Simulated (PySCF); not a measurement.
Point groups of optimised structures. Level of theory: PBE0-D3(BJ)/def2-SVP geometry optimisation, gas phase in PySCF. The symmetry is that of the one conformer found, every atom within 0.08 Å of its image; none is proved a minimum here. The geometries of the anions come from a basis without diffuse functions.

Question: Point group, rotor type and polarity of `[N:1]#[C:2][GeH2:3][Cl:4]`?

Answer: Cs; asymmetric top; symmetry number 1; 2 operations, which sort the 6 atoms into 5 sets; dipole 3.37 D, in the ab plane, which is the mirror; A, B, C = 6784, 2281, 1747 MHz; heavy atoms equivalent by symmetry: none.

Question: Point group, rotor type and polarity of `O=C([O-])C=C=S`?

Answer: C1; near-prolate asymmetric top; symmetry number 1; this conformer is chiral (no improper operation); dipole about the centre of mass 4.56 D; A, B, C = 9940, 1384, 1228 MHz.

Question: `[CH3:1][CH2:2][O:3][C:4](=[O:5])[CH2:6][CH:7]([CH3:8])[CH3:9]` with C1–C2–O3–C4 -82°, C2–O3–C4–O5 0°, O3–C4–C6–C7 65°, C4–C6–C7–C8 59°: symmetry, top, dipole?

Answer: C1; near-prolate asymmetric top; symmetry number 1; this conformer is chiral (no improper operation); dipole 1.83 D; A, B, C = 3488, 780.5, 759.1 MHz.

Question: Point group, rotor type and polarity of `C#CC(C#N)=C1[Se]C=C[Se]1`?

Answer: Cs; asymmetric top; symmetry number 1; 2 operations, which sort the 13 atoms into 13 sets; dipole 5.85 D, in the ab plane, which is the mirror.

Question: What symmetry has Cu(NH3)F, `[NH3]->[Cu][F]`?

Answer: C3v; prolate symmetric top; symmetry number 3; 6 operations, which sort the 6 atoms into 4 sets; dipole 8.55 D, along the axis; A, B, C = 186443, 3978, 3978 MHz.

Question: Point group, rotor type and polarity of `[CH3:1]/[N:2]=[CH:3]\[GeH3:4]` with H–C1–N2–C3 0° (nearest H), H–Ge4–C3–N2 61° (nearest H)?

Answer: Cs; near-prolate asymmetric top; symmetry number 1; 2 operations, which sort the 11 atoms into 9 sets; dipole 1.01 D, in the ab plane, which is the mirror; A, B, C = 12234, 2366, 2058 MHz.

Question: What symmetry has undecacarbon chain (`[C]=C=C=C=C=C=C=C=C=C=[C]`) [singlet]?

Answer: D∞h; linear; symmetry number 2; dipole forbidden by symmetry (computed 0.03 D).

Question: Point group, rotor type and polarity of `[CH2:1]=[CH:2][CH:3]=[CH2:4]` with C1–C2–C3–C4 180°?

Answer: C2h; near-prolate asymmetric top; symmetry number 2; 4 operations, which sort the 10 atoms into 5 sets; dipole forbidden by symmetry (computed 0.00 D); A, B, C = 42017, 4420, 3999 MHz.

Question: `[CH2:1]1[C@H:2]2[CH2:3][C@@H:4]12`: symmetry, top, dipole?

Answer: C2v; asymmetric top; symmetry number 2; 4 operations, which sort the 10 atoms into 5 sets; dipole 0.76 D, along c, the twofold axis; heavy atoms equivalent by symmetry: C1/C3, C2/C4.

Cost: 9 timed runs behind this (PBE0-D3(BJ)/def2-SVP geometry optimisation; inputs of 6 to 23 atoms) took 8.5 s to 4.2 min of wall time each (median 29 s), on one thread of various AMD EPYC and Arm Neoverse processors (where recorded). Some hosts were shared, so the times are rough.
